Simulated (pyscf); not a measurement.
Elementary routes open to O=SiH–OH + HF in the gas phase (singlet surface):
A. O=Si: [singlet] + H₂O + HF (O–Si, H–Si, F–H broken; H–O, F–H formed)
B. O=SiH–F + H₂O (O–Si, F–H broken; F–Si, H–O formed)

PySCF, gas phase, ωB97X-D3(BJ)/def2-SVP geometries. MP2 and CC: frozen core, UHF for open shells. ΔMP2 is the change of the MP2 total energy from the triple- to the quadruple-zeta basis.

Task: Rank the routes by free-energy barrier at 900 K, lowest first, for CCSD(T)/def2-TZVPP + ΔMP2(QZVPP) energies (ideal gas, 1 atm, RRHO with modes under 100 cm⁻¹ raised to 100, one conformer, R ln 2 for chiral ones without a mode under 150 cm⁻¹).

Result: B (31.3 kcal/mol), A (72.1 kcal/mol)

Route B is the fastest of these, ahead of the next by 40.8 kcal/mol. The most stable products are those of B (ΔG = -5.3 kcal/mol), so kinetics and thermodynamics agree. At 298 K B is still the fastest. A: On the reactant side the descent ends in a complex (not fully relaxed), 6.0 kcal/mol under the separated species and 48.1 kcal/mol under the saddle at ωB97X-D3(BJ)/def2-TZVP. On the product side the descent ends in a bound adduct, 13.1 kcal/mol under the separated species and 18.1 kcal/mol under the saddle at ωB97X-D3(BJ)/def2-TZVP. B: On the reactant side the descent ends in an adduct with a F–Si contact, 5.7 kcal/mol under the separated species and 3.6 kcal/mol under the saddle at ωB97X-D3(BJ)/def2-TZVP. On the product side the descent ends in an adduct with a O–Si contact, 26.0 kcal/mol under the separated species and 27.0 kcal/mol under the saddle at ωB97X-D3(BJ)/def2-TZVP. Only these routes are compared; each barrier is that of the saddle found, and lower ones may exist. The CCSD(T) − MP2 part came from the unnamed code, without density fitting, on the same reference.
